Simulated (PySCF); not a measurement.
Question: What does the GFN2-xTB structure of InChI=1S/C6H8/c1-2-6-4-3-5-6/h1,6H,3-5H2 look like in three dimensions?

Answer: 
```
atom  x, y, z in Å
C1     1.1884   -1.8768   -1.8074
C2     0.9168   -1.2052   -0.8540
C3     0.5490   -0.3748    0.2646
C4     0.4325    1.1406   -0.0176
C5    -0.9488    1.1462    0.6529
C6    -0.9444   -0.3891    0.6629
H7     1.4409   -2.4742   -2.6317
H8     1.2061   -0.5905    1.1107
H9     0.3907    1.3587   -1.0830
H10    1.1955    1.7643    0.4438
H11   -0.9328    1.5763    1.6526
H12   -1.7495    1.6130    0.0830
H13   -1.1724   -0.8660    1.6138
H14   -1.5727   -0.8228   -0.1126
```

Orientation and origin are arbitrary. Atoms count from 1 in this order. The C–C distances run from 1.197 Å (C1≡C2, drawn triple) to 1.546 Å (C3–C4, drawn single), a spread of 0.349 Å. The 4-membered ring C3–C4–C5–C6 has internal angles of 89.0° to 89.8°; it is puckered, 0.07 Å rms from its mean plane, widest ring torsion 11°.

Bonds between heavy atoms (Å): C1≡C2 1.197, C2–C3 1.441, C3–C4 1.546, C4–C5 1.535, C5–C6 1.535, C3–C6 1.546.

The geometry is computed with GFN2-xTB (gas phase).

Point group: Cs (tolerance 0.08 Å). Not checked by GFN2-xTB frequencies. The numbers are those of one conformer (C2–C3–C4–C5 130°, C3–C4–C5–C6 -11°, C4–C5–C6–C3 11°, C2–C3–C6–C5 -130°).

Run time: the PBE0/pcSseg-1 NMR shielding run behind this (14 atoms in its input) took 14 s on one thread (processor not recorded).
